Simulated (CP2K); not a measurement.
# C2HF2 (SMILES [CH]=C(F)F): UPBE0/TZV2P-MOLOPT-PBE0-GTH (core potential)

Aim: the energy change on altering one bond length of C2HF2 at UPBE0/TZV2P-MOLOPT-PBE0-GTH (core potential), from 2 runs. 

The calculation is run with CP2K 2026.2.

1 further run of the same task is left out (set aside as unsound or not needed).

## 1. Starting point

C2HF2 has 5 atoms, charge 0, and is taken as a doublet. As SMILES, `[CH]=C(F)F`. The coordinates come from a PBE0-D4/def2-TZVP relaxation.

Bond lengths: C1–C2 1.301 Å, C2–F3 1.313 Å, C2–F4 1.320 Å, C1–H5 1.072 Å. Angles: C1–C2–F3 125.0°, C1–C2–F4 125.4°, F3–C2–F4 109.6°, C2–C1–H5 140.6°.

## 2. A single-point energy at UPBE0/TZV2P-MOLOPT-PBE0-GTH (core potential)

molecule.xyz reads:

```xyz
5

C     -0.028200     0.912700    -0.014900
C      0.163600    -0.366100     0.124600
F      1.043800    -0.911700     0.932500
F     -0.492600    -1.313200    -0.520300
H     -0.636600     1.604500    -0.563400
```

job.inp reads:

```
&FORCE_EVAL
  METHOD QUICKSTEP
  &DFT
    BASIS_SET_FILE_NAME BASIS_MOLOPT_UZH
    BASIS_SET_FILE_NAME BASIS_ADMM_UZH
    POTENTIAL_FILE_NAME POTENTIAL_UZH
    CHARGE 0
    MULTIPLICITY 2
    UNRESTRICTED_KOHN_SHAM T
    &QS
      METHOD GPW
      EPS_DEFAULT 1.0E-10
    &END QS
    &MGRID
      CUTOFF 400
      REL_CUTOFF 50
      NGRIDS 4
    &END MGRID
    ! cluster boundary conditions
    &POISSON
      PERIODIC NONE
      POISSON_SOLVER MULTIPOLE
    &END POISSON
    &SCF
      SCF_GUESS ATOMIC
      EPS_SCF 1.0E-06
      MAX_SCF 60
      ADDED_MOS 3
      &DIAGONALIZATION
        ALGORITHM STANDARD
      &END DIAGONALIZATION
      &MIXING
        METHOD DIRECT_P_MIXING
        ALPHA 0.4
      &END MIXING
    &END SCF
    ! exchange and correlation
    &XC
      &XC_FUNCTIONAL
        &PBE
          SCALE_X 0.75
          SCALE_C 1.0
        &END PBE
      &END XC_FUNCTIONAL
      ! exact exchange
      &HF
        FRACTION 0.25
        &SCREENING
          EPS_SCHWARZ 1.0E-09
          SCREEN_ON_INITIAL_P F
        &END SCREENING
        &INTERACTION_POTENTIAL
          POTENTIAL_TYPE COULOMB
        &END INTERACTION_POTENTIAL
        &MEMORY
          MAX_MEMORY 1050
        &END MEMORY
      &END HF
    &END XC
    &AUXILIARY_DENSITY_MATRIX_METHOD
      ADMM_TYPE ADMMS
      EXCH_CORRECTION_FUNC PBEX
    &END AUXILIARY_DENSITY_MATRIX_METHOD
    &PRINT
      &MOMENTS
        PERIODIC F
        REFERENCE COM
        MAX_MOMENT 1
      &END MOMENTS
      &MO ON
        ENERGIES T
        OCCUPATION_NUMBERS T
        NDIGITS 6
        &EACH
          QS_SCF 0
        &END EACH
        ADD_LAST NUMERIC
      &END MO
      &HIRSHFELD OFF
      &END HIRSHFELD
    &END PRINT
  &END DFT
  &SUBSYS
    ! vacuum box
    &CELL
      ABC [angstrom] 8.7 9.9 8.5
      PERIODIC NONE
    &END CELL
    &TOPOLOGY
      COORD_FILE_NAME molecule.xyz
      COORD_FILE_FORMAT XYZ
      &CENTER_COORDINATES
      &END CENTER_COORDINATES
    &END TOPOLOGY
    &KIND C
      BASIS_SET ORB TZV2P-MOLOPT-PBE0-GTH-q4
      BASIS_SET AUX_FIT admm-tzp-q4
      POTENTIAL GTH-PBE0-q4
    &END KIND
    &KIND F
      BASIS_SET ORB TZV2P-MOLOPT-PBE0-GTH-q7
      BASIS_SET AUX_FIT admm-tzp-q7
      POTENTIAL GTH-PBE0-q7
    &END KIND
    &KIND H
      BASIS_SET ORB TZV2P-MOLOPT-PBE0-GTH-q1
      BASIS_SET AUX_FIT admm-tzp-q1
      POTENTIAL GTH-PBE0-q1
    &END KIND
  &END SUBSYS
&END FORCE_EVAL
&GLOBAL
  PROJECT_NAME job
  RUN_TYPE ENERGY
  PRINT_LEVEL MEDIUM
&END GLOBAL
```

Launch:

```sh
$ OMP_NUM_THREADS=1 cp2k.psmp -i job.inp -o job.out
```

Output:

```text
CP2K| version string:                                       CP2K version 2026.2
[...]
 GLOBAL| Method name                                                        CP2K
[...]
 GLOBAL| Run type                                                         ENERGY
[...]
 DFT| Spin unrestricted (spin-polarized) Kohn-Sham calculation               UKS
 DFT| Multiplicity                                                             2
[...]
 DFT| Charge                                                                   0
[...]
 FUNCTIONAL| PBE:
 QS| Method:                                                                 GPW
[...]
 QS| Density cutoff [a.u.]:                                                200.0
[...]
 QS| Relative density cutoff [a.u.]:                                        25.0
[...]
                             - Atoms:                                          5
[...]
                             - Spherical basis functions:                    130
[...]
 Number of electrons:                                                         12
[...]
     1 P_Mix/Diag. 0.40E+00    5.3     0.73731417       -58.2272263645 -5.82E+01
[...]
    22 DIIS/Diag.  0.12E-05    4.4     0.00000058       -60.2387622710 -4.03E-11
  *** SCF run converged in    22 steps ***
[...]
  Overlap energy of the core charge distribution:               0.00000268442493
  Self energy of the core charge distribution:               -159.13479114449066
  Core Hamiltonian energy:                                     45.03614699038462
  Hartree energy:                                              66.88429139374672
  Exchange-correlation energy:                                -10.00831351040900
  Hartree-Fock Exchange energy:                                -3.01609868470454
  Total energy:                                               -60.23876227104795
[...]
  Ideal and single determinant S**2 :                    0.750000       0.764960
[...]
                     Mulliken Population Analysis
 #  Atom  Element  Kind  Atomic population (alpha,beta) Net charge  Spin moment
       1     C        1         2.569404     1.510436    -0.079840     1.058968
       2     C        1         1.756569     1.840000     0.403431    -0.083431
       3     F        2         3.605438     3.598820    -0.204257     0.006618
       4     F        2         3.620058     3.590937    -0.210995     0.029122
       5     H        3         0.448531     0.459808     0.091661    -0.011277
 # Total charge and spin       12.000000    11.000000    -0.000000     1.000000
[...]
  Dipole moment [Debye]
    X= -0.5543882E+00 Y=  0.1011874E+01 Z= -0.4886550E+00  Total=      1.2530037
 ENERGY| Total FORCE_EVAL ( QS ) energy [hartree]            -60.238762271047946
[...]
```

Wall time 1.7 min (1 thread of Arm Neoverse V1, shared host); peak memory 0.96 GiB.

## 3. The distorted shape, same level

molecule.xyz reads:

```xyz
5

C     -0.056970     1.104523    -0.035825
C      0.163600    -0.366100     0.124600
F      1.043800    -0.911700     0.932500
F     -0.492600    -1.313200    -0.520300
H     -0.665370     1.796323    -0.584325
```

molecule.inp reads:

```
&GLOBAL
 PROJECT_NAME molecule
 RUN_TYPE ENERGY
 PRINT_LEVEL MEDIUM
&END
&FORCE_EVAL
 METHOD QS
 &DFT
  BASIS_SET_FILE_NAME BASIS_MOLOPT_UZH
  BASIS_SET_FILE_NAME BASIS_ADMM_UZH
  POTENTIAL_FILE_NAME POTENTIAL_UZH
  MULTIPLICITY 2
  UKS T
  &QS
   METHOD GPW
   EPS_DEFAULT 1.0E-10
  &END
  &MGRID
   CUTOFF 400
   REL_CUTOFF 50
   NGRIDS 4
  &END
  &POISSON
   PERIODIC NONE
   POISSON_SOLVER MULTIPOLE
  &END
  &SCF
   SCF_GUESS ATOMIC
   EPS_SCF 1.0E-06
   MAX_SCF 60
   ADDED_MOS 3
   &DIAGONALIZATION
    ALGORITHM STANDARD
   &END
   &MIXING
    METHOD DIRECT_P_MIXING
    ALPHA 0.4
   &END
  &END
  &XC
   &XC_FUNCTIONAL
    &PBE
     SCALE_X 0.75
     SCALE_C 1.0
    &END
   &END
   &HF
    FRACTION 0.25
    &SCREENING
     EPS_SCHWARZ 1.0E-09
    &END
    &MEMORY
     MAX_MEMORY 1050
    &END
   &END
  &END
  &AUXILIARY_DENSITY_MATRIX_METHOD
   ADMM_TYPE ADMMS
   EXCH_CORRECTION_FUNC PBEX
  &END
  &PRINT
   &MOMENTS
    PERIODIC F
    REFERENCE COM
    MAX_MOMENT 1
   &END
   &MO ON
    ENERGIES T
    OCCUPATION_NUMBERS T
    NDIGITS 6
    &EACH
     QS_SCF 0
    &END
    ADD_LAST NUMERIC
   &END
   &HIRSHFELD OFF
   &END
  &END
 &END
 &SUBSYS
  &CELL
   ABC 8.7 10.1 8.5
   PERIODIC NONE
  &END
  &TOPOLOGY
   COORD_FILE_NAME molecule.xyz
   COORD_FILE_FORMAT XYZ
   &CENTER_COORDINATES
   &END
  &END
  &KIND C
   BASIS_SET ORB TZV2P-MOLOPT-PBE0-GTH-q4
   BASIS_SET AUX_FIT admm-tzp-q4
   POTENTIAL GTH-PBE0-q4
  &END
  &KIND F
   BASIS_SET ORB TZV2P-MOLOPT-PBE0-GTH-q7
   BASIS_SET AUX_FIT admm-tzp-q7
   POTENTIAL GTH-PBE0-q7
  &END
  &KIND H
   BASIS_SET ORB TZV2P-MOLOPT-PBE0-GTH-q1
   BASIS_SET AUX_FIT admm-tzp-q1
   POTENTIAL GTH-PBE0-q1
  &END
 &END
&END
```

Launch:

```sh
$ OMP_NUM_THREADS=1 cp2k.psmp -i molecule.inp -o molecule.out
```

Output:

```text
CP2K| version string:                                       CP2K version 2026.2
[...]
 GLOBAL| Method name                                                        CP2K
[...]
 GLOBAL| Run type                                                         ENERGY
[...]
 DFT| Spin unrestricted (spin-polarized) Kohn-Sham calculation               UKS
 DFT| Multiplicity                                                             2
[...]
 DFT| Charge                                                                   0
[...]
 FUNCTIONAL| PBE:
 QS| Method:                                                                 GPW
[...]
 QS| Density cutoff [a.u.]:                                                200.0
[...]
 QS| Relative density cutoff [a.u.]:                                        25.0
[...]
                             - Atoms:                                          5
[...]
                             - Spherical basis functions:                    130
[...]
 Number of electrons:                                                         12
[...]
     1 P_Mix/Diag. 0.40E+00    5.6     0.64850132       -58.1358311693 -5.81E+01
[...]
    32 DIIS/Diag.  0.31E-06    4.7     0.00000094       -60.2062228991 -1.48E-12
  *** SCF run converged in    32 steps ***
[...]
  Overlap energy of the core charge distribution:               0.00000060259342
  Self energy of the core charge distribution:               -159.13479114449066
  Core Hamiltonian energy:                                     44.65037641221941
  Hartree energy:                                              67.18950930118196
  Exchange-correlation energy:                                 -9.92530643394881
  Hartree-Fock Exchange energy:                                -2.98601163667221
  Total energy:                                               -60.20622289911691
[...]
  Ideal and single determinant S**2 :                    0.750000       0.834838
[...]
                     Mulliken Population Analysis
 #  Atom  Element  Kind  Atomic population (alpha,beta) Net charge  Spin moment
       1     C        1         2.701278     1.419702    -0.120980     1.281576
       2     C        1         1.674400     1.948372     0.377228    -0.273972
       3     F        2         3.583762     3.594636    -0.178398    -0.010875
       4     F        2         3.597481     3.588932    -0.186413     0.008549
       5     H        3         0.443079     0.448357     0.108563    -0.005278
 # Total charge and spin       12.000000    11.000000     0.000000     1.000000
[...]
  Dipole moment [Debye]
    X= -0.5184997E+00 Y=  0.7276393E+00 Z= -0.4638352E+00  Total=      1.0066995
 ENERGY| Total FORCE_EVAL ( QS ) energy [hartree]            -60.206222899116909
[...]
```

Run time: 2.5 min. Hardware: 1 thread of Arm Neoverse V1, shared host; peak memory 0.99 GiB.

## 4. Summary of results

Level: UPBE0/TZV2P-MOLOPT-PBE0-GTH (core potential).

| quantity | value |
| --- | --- |
| first shape: total energy | -60.23876 Eh |
| first shape: dipole moment | 1.25 D |
| first shape: HOMO energy (highest over α and β) | -7.84 eV |
| first shape: LUMO energy (lowest over α and β) | -2.84 eV |
| first shape: ⟨S²⟩ | 0.765 |
| distorted shape: total energy | -60.20622 Eh |
| distorted shape: dipole moment | 1.01 D |
| distorted shape: HOMO energy (highest over α and β) | -7.12 eV |
| distorted shape: LUMO energy (lowest over α and β) | -2.58 eV |
| distorted shape: ⟨S²⟩ | 0.835 |
| energy change with the C1–C2 bond stretched from 1.301 to 1.496 Å | 0.885 eV |

**Reading.** With the C1–C2 bond stretched from 1.301 to 1.496 Å the energy rises by 0.89 eV (20.4 kcal/mol).
